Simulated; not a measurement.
```yaml
crystal:
  periodic: [false, false, false]
  atoms:
    - {symbol: C, position_ang: [-1.121415, 0.444404, 1.173961]}
    - {symbol: C, position_ang: [-0.203028, 0.095512, 0.301021]}
    - {symbol: C, position_ang: [0.661124, -0.945531, -0.269310]}
    - {symbol: C, position_ang: [0.595856, 0.443825, -0.860057]}
    - {symbol: F, position_ang: [-0.016648, 0.604549, -2.069709]}
    - {symbol: H, position_ang: [-1.562978, 1.434893, 1.155135]}
    - {symbol: H, position_ang: [-1.472291, -0.247302, 1.932505]}
    - {symbol: H, position_ang: [0.169982, -1.734584, -0.831795]}
    - {symbol: H, position_ang: [1.575581, -1.245392, 0.233935]}
    - {symbol: H, position_ang: [1.456917, 1.098326, -0.762887]}
basis:
  gaussian: {orbitals: cc-pVTZ}
hamiltonian: {xc: {name: HF}}
correlation: {active_space: {window: {electrons: 3, orbitals: 2}}}
```

```sh
$ dft run in.yaml --threads 2 --pin off --events-out ev --progress --plain --max-ram 4352MiB
```

It prints (some lines left out):

```
Functional definition: HF
1268 factors; integrals over basis functions are off by at most 8.7e-4 eV
mean field evaluation 1: about -6903.7900 eV, gradient 3.3e1 eV
mean field evaluation 2: about -6904.0647 eV, gradient 3.3e1 eV
mean field evaluation 4: about -6906.9080 eV, gradient 3.9e0 eV
mean field evaluation 8: about -6906.9537 eV, gradient 2.3e-1 eV
mean field -6906.95402537 eV, -253.8258787307 hartree, gradient 1.8e-6 eV, S^2 0.000000; 0 other end points of the search recorded, 0 dependent functions left out
reference -6906.95402537 eV, -253.8258787307 hartree; 19, 19 occupied and 201, 201 virtual orbitals, 1268 factors
Error: 3 electrons in 2 orbitals form no window around the highest filled level of the reference
```

(1) Something in this input is off. What?

## Answers

(1) The active space doesn't fit the electrons. The run stopped with an error.

The run that failed lasted 4.6 s of wall time on 2 threads of Intel Xeon Platinum 8259CL. The host was shared with other jobs. The program was a development build.
